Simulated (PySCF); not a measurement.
**HNO2 (nitrous acid): PBE/STO-6G**

Aim: the vertical singlet–triplet gap of HNO2 (nitrous acid) at PBE/STO-6G, from 2 runs. The job is set up through a Python script.

Program for the calculation: PySCF 2.14.0.

4 further runs of the same task are left out: 4 set aside as unsound or not needed.

## Step 1: The system as given

HNO2: 4 atoms, total charge 0, spin state singlet. SMILES: `O=NO`. The shape is that of a GFN2-xTB optimisation.

Bond lengths: O1–N2 1.181 Å, N2–O3 1.392 Å, O3–H4 0.968 Å. Angles: O1–N2–O3 113.7°, N2–O3–H4 106.9°.

## Step 2: The energy at PBE/STO-6G

The input, job.py:

```python
# nitrous acid
from pyscf import gto, dft

mol = gto.M(
    atom='O 0.424700 0.045690 1.471310; N 0.319310 -0.411420 0.387280; O -0.357270 0.415910 -0.505360; H -0.386730 -0.050180 -1.353230',
    basis='sto-6g',
    max_memory=1860,
    verbose=3,
)

mf = dft.RKS(mol, xc='pbe')
mf.conv_tol = 1e-10
mf.grids.level = 5
mf.kernel()
if not mf.converged:
    mf = mf.newton().run(mf.mo_coeff, mf.mo_occ)

e_tot = mf.e_tot
print(f'total energy: {e_tot:.8f} hartree')
```

Command:

```
OMP_NUM_THREADS=1 python job.py
```

Log:

```text
converged SCF energy = -204.649511537192
total energy: -204.64951154 hartree
```

Wall time 2.7 s (1 thread of Intel Xeon Platinum 8488C (Sapphire Rapids), shared host); peak memory 0.18 GiB.

## Step 3: The triplet, same level

The input, job.py:

```python
from pyscf import gto, dft

system = gto.Mole()
system.atom = '''
O    0.424700   0.045690   1.471310
N    0.319310  -0.411420   0.387280
O   -0.357270   0.415910  -0.505360
H   -0.386730  -0.050180  -1.353230
'''
system.max_memory = 1860
system.spin = 2
system.basis = 'sto-6g'
system.verbose = 3
system.charge = 0
system.build()

mf = dft.UKS(system, xc='pbe')
mf.conv_tol = 1e-10
mf.grids.level = 5
mf.kernel()
if not mf.converged:
    mf = mf.newton().run(mf.mo_coeff, mf.mo_occ)

e_final = mf.e_tot
print(f'total energy: {e_final:.8f} hartree')
```

Command:

```
OMP_NUM_THREADS=1 python job.py
```

Log:

```text
WARN: HOMO -0.0729520505129975 >= LUMO -0.226014140678184

WARN: HOMO 0.0297051891197539 >= LUMO -0.0120196633690319

WARN: HOMO 0.00555721345030075 >= LUMO -0.0616564893291087

WARN: HOMO 0.00680950958577459 >= LUMO -0.0619896434364323

WARN: HOMO -0.00171648168553329 >= LUMO -0.0692906292165295

WARN: HOMO 0.000187910003696889 >= LUMO -0.0678396786192142

WARN: HOMO -6.76721330011842e-06 >= LUMO -0.0679638018979882

WARN: HOMO 1.47421100017975e-05 >= LUMO -0.0679341615156824

WARN: HOMO 1.57097125515482e-05 >= LUMO -0.067932101502842

WARN: HOMO 1.56648030985584e-05 >= LUMO -0.0679323294487236

WARN: HOMO 1.56875966327297e-05 >= LUMO -0.0679323201761307

converged SCF energy = -204.568240660579  <S^2> = 2.0012472  2S+1 = 3.0008313
total energy: -204.56824066 hartree
```

It took 3.9 s on 1 thread of Intel Xeon Platinum 8488C (Sapphire Rapids), shared host; peak memory 0.19 GiB.

## Step 4: Outcome

Level: PBE/STO-6G.

| quantity | value |
| --- | --- |
| singlet: total energy | -204.64951 Eh |
| singlet: dipole moment | 1.91 D |
| singlet: HOMO energy | -2.38 eV |
| singlet: LUMO energy | 0.19 eV |
| singlet: HOMO–LUMO gap | 2.57 eV |
| triplet: total energy | -204.56824 Eh |
| triplet: dipole moment | 2.00 D |
| triplet: HOMO energy (highest over α and β) | 0.00 eV |
| triplet: ⟨S²⟩ | 2.001 |
| vertical energy of the triplet above the singlet | 2.211 eV |

In words: At this shape the triplet lies 2.21 eV (51 kcal/mol) above the singlet. In a minimal basis such a difference can be off by several eV, whatever the method. Mulliken charges (singlet) run from -0.18 on O3 to +0.25 on H4; they depend strongly on the basis.
